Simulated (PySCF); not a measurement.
**QCISD(T)/STO-3G run of BF (SMILES [B]F)**

Aim: the energy change on altering one bond length of BF at QCISD(T)/STO-3G, from 2 runs. The job is set up through a Python script.

The calculation is run with PySCF 2.14.0.

23 further runs of the same task are left out: 9 that didn't finish, 14 set aside as unsound or not needed.

### Step 1. The system as given

BF has 2 atoms, charge 0, and is taken as a singlet. SMILES: `[B]F`. Geometry: relaxed at GFN2-xTB.

Bond lengths: B1–F2 1.244 Å.

### Step 2. A single-point energy at QCISD(T)/STO-3G

Contents of input.xyz:

```xyz
2
BF
B      0.000000     0.000000     0.000000
F      0.000000     0.000000     1.244390
```

Contents of input.py:

```python
from pyscf import gto, scf, cc

mol = gto.M(
    atom='input.xyz',
    verbose=4,
    charge=0,
    max_memory=1860,
    basis='sto-3g',
)

myscf = scf.RHF(mol)
myscf.conv_tol = 1e-10
myscf.kernel()
if not myscf.converged:
    myscf = myscf.newton().run(myscf.mo_coeff, myscf.mo_occ)

mycc = cc.QCISD(myscf, frozen=2)
mycc.kernel()
e_t = mycc.qcisd_t()
e_final = mycc.e_tot + e_t
print('E(%s) = %.9f' % ('QCISD(T)', e_final))
```

The run is started by

```console
$ OMP_NUM_THREADS=1 python input.py
```

Output:

```text
PySCF version 2.14.0

[INPUT] num. atoms = 2
[INPUT] num. electrons = 14
[INPUT] charge = 0
[INPUT] spin (= nelec alpha-beta = 2S) = 0
[INPUT] symmetry False subgroup None
[INPUT] Mole.unit = angstrom
[INPUT] Symbol           X                Y                Z      unit          X                Y                Z       unit  Magmom
[INPUT]  1 B      0.000000000000   0.000000000000   0.000000000000 AA    0.000000000000   0.000000000000   0.000000000000 Bohr   0.0
[INPUT]  2 F      0.000000000000   0.000000000000   1.244390000000 AA    0.000000000000   0.000000000000   2.351556292148 Bohr   0.0

nuclear repulsion = 19.1362631421017
number of shells = 6
number of NR pGTOs = 30
number of NR cGTOs = 10
basis = sto-3g
ecp = {}

******** <class 'pyscf.scf.hf.RHF'> ********
method = RHF
initial guess = minao
damping factor = 0
level_shift factor = 0
DIIS = <class 'pyscf.scf.diis.CDIIS'>
diis_start_cycle = 1
diis_space = 8
diis_damp = 0
SCF conv_tol = 1e-10
SCF conv_tol_grad = None
SCF max_cycles = 50
direct_scf = True
direct_scf_tol = 1e-13
Set gradient conv threshold to 1e-05
Initial guess from minao.
init E= -122.385947726256
  HOMO = -0.21826038858119  LUMO = 0.219282681727286  gap/eV = 11.90615
cycle= 1 E= -122.31865508033  delta_E= 0.0673  |g|= 0.308  |ddm|= 1.51
  HOMO = -0.310627139403477  LUMO = 0.314526785569193  gap/eV = 17.01130
cycle= 2 E= -122.351664473267  delta_E= -0.033  |g|= 0.127  |ddm|= 0.599
  HOMO = -0.279160964440374  LUMO = 0.332022827491456  gap/eV = 16.63116
cycle= 3 E= -122.356528910455  delta_E= -0.00486  |g|= 0.0128  |ddm|= 0.133
  HOMO = -0.278343914044084  LUMO = 0.333377686217679  gap/eV = 16.64579
cycle= 4 E= -122.356628317437  delta_E= -9.94e-05  |g|= 0.00204  |ddm|= 0.0376
  HOMO = -0.278236453440949  LUMO = 0.333038449196408  gap/eV = 16.63364
cycle= 5 E= -122.356631210827  delta_E= -2.89e-06  |g|= 0.000436  |ddm|= 0.00581
  HOMO = -0.278303756140518  LUMO = 0.33311855566675  gap/eV = 16.63765
cycle= 6 E= -122.356631289887  delta_E= -7.91e-08  |g|= 5.71e-05  |ddm|= 0.000747
  HOMO = -0.278298414083812  LUMO = 0.333114598905238  gap/eV = 16.63740
cycle= 7 E= -122.356631291899  delta_E= -2.01e-09  |g|= 2.38e-06  |ddm|= 0.000149
  HOMO = -0.278298392568487  LUMO = 0.333115212071294  gap/eV = 16.63741
cycle= 8 E= -122.356631291901  delta_E= -1.76e-12  |g|= 5.33e-08  |ddm|= 4.57e-06
  HOMO = -0.278298391499123  LUMO = 0.33311523257996  gap/eV = 16.63741
Extra cycle  E= -122.356631291901  delta_E= 2.84e-14  |g|= 2.64e-08  |ddm|= 8.48e-08
converged SCF energy = -122.356631291901

******** <class 'pyscf.cc.qcisd.QCISD'> ********
QCISD nocc = 5, nmo = 8
frozen orbitals 2
max_cycle = 50
direct = 0
conv_tol = 1e-07
conv_tol_normt = 1e-05
diis_space = 6
diis_start_cycle = 0
diis_start_energy_diff = 1e+09
Init t2, MP2 energy = -122.418297233802  E_corr(MP2) -0.0616659419008198
Init E_corr(QCISD) = -0.06166594190082
cycle = 1  E_corr(QCISD) = -0.0664232015184253  dE = -0.00475725962  norm(t1,t2) = 0.0736188
cycle = 2  E_corr(QCISD) = -0.0756840812047013  dE = -0.00926087969  norm(t1,t2) = 0.0291472
cycle = 3  E_corr(QCISD) = -0.0767623257310014  dE = -0.00107824453  norm(t1,t2) = 0.0153314
cycle = 4  E_corr(QCISD) = -0.0793317893682363  dE = -0.00256946364  norm(t1,t2) = 0.00645205
cycle = 5  E_corr(QCISD) = -0.0792344162712766  dE = 9.7373097e-05  norm(t1,t2) = 0.000580834
cycle = 6  E_corr(QCISD) = -0.0792565733973864  dE = -2.21571261e-05  norm(t1,t2) = 0.00012508
cycle = 7  E_corr(QCISD) = -0.0792453790426788  dE = 1.11943547e-05  norm(t1,t2) = 3.31005e-05
cycle = 8  E_corr(QCISD) = -0.0792467874676794  dE = -1.408425e-06  norm(t1,t2) = 5.51254e-06
cycle = 9  E_corr(QCISD) = -0.0792467503027999  dE = 3.71648795e-08  norm(t1,t2) = 5.46307e-07
QCISD converged
E(QCISD) = -122.4358780422036  E_corr = -0.07924675030279987
QCISD(T) correction = -0.0054085393174214
E(QCISD(T)) = -122.441286582
```

Run time: 0.48 s. Hardware: 1 thread of Arm Neoverse V2, shared host; peak memory 0.1 GiB.

### Step 3. The distorted shape, same level

Contents of calc.py:

```python
from pyscf import gto, scf, cc

mol = gto.M(
    atom='''
B      0.000000     0.000000    -4.232816
F      0.000000     0.000000     2.351556
''',
    charge=0,
    verbose=3,
    spin=0,
    unit='bohr',
    basis='sto-3g',
    max_memory=1860,
)

mf = scf.RHF(mol)
mf.conv_tol = 1e-10
mf.kernel()
if not mf.converged:
    mf = mf.newton().run(mf.mo_coeff, mf.mo_occ)

mycc = cc.QCISD(mf, frozen=2)
mycc.kernel()
e_t = mycc.qcisd_t()
e_final = mycc.e_tot + e_t
print('Final energy', e_final)
```

The run is started by

```console
$ OMP_NUM_THREADS=1 python calc.py
```

Output:

```text
converged SCF energy = -121.86922107784
E(QCISD) = -122.1772543851005  E_corr = -0.3080333072608906
QCISD(T) correction = 0.000879014867789926
Final energy -122.17637537023269
```

Wall time 0.56 s (1 thread of Arm Neoverse V2, shared host); peak memory 0.1 GiB.

### Step 4. What came out

Level: QCISD(T)/STO-3G, 2 core orbitals frozen.

| quantity | value |
| --- | --- |
| first shape: total energy | -122.44129 Eh |
| first shape: dipole moment (Hartree–Fock density) | 1.17 D |
| first shape: HOMO energy (Hartree–Fock orbitals) | -7.57 eV |
| first shape: LUMO energy (Hartree–Fock orbitals) | 9.06 eV |
| first shape: HOMO–LUMO gap (Hartree–Fock orbitals) | 16.64 eV |
| first shape: correlation energy (2 core orbitals frozen) | -84.7 mEh |
| first shape: (T) correction | -5.41 mEh |
| first shape: T1 diagnostic | 0.022 |
| distorted shape: total energy | -122.17638 Eh |
| distorted shape: dipole moment (Hartree–Fock density) | 5.25 D |
| distorted shape: HOMO energy (Hartree–Fock orbitals) | -1.93 eV |
| distorted shape: LUMO energy (Hartree–Fock orbitals) | 2.86 eV |
| distorted shape: HOMO–LUMO gap (Hartree–Fock orbitals) | 4.79 eV |
| distorted shape: correlation energy (2 core orbitals frozen) | -307.2 mEh |
| distorted shape: (T) correction | 0.88 mEh |
| distorted shape: T1 diagnostic | 0.104 |
| energy change with the B1–F2 bond stretched from 1.244 to 3.484 Å | 7.209 eV |

What this shows: With the B1–F2 bond stretched from 1.244 to 3.484 Å the energy rises by 7.21 eV (166 kcal/mol). The first shape isn't relaxed at this level, so the change isn't measured from a minimum. The minimal basis adds a large error of its own. The T1 diagnostic (first shape) of 0.022 is above the customary mark for such species, so a single reference may not serve. The triples (first shape) make up 6.4 % of the correlation energy. The T1 diagnostic (distorted shape) of 0.104 is above the customary mark for such species, so a single reference may not serve. 
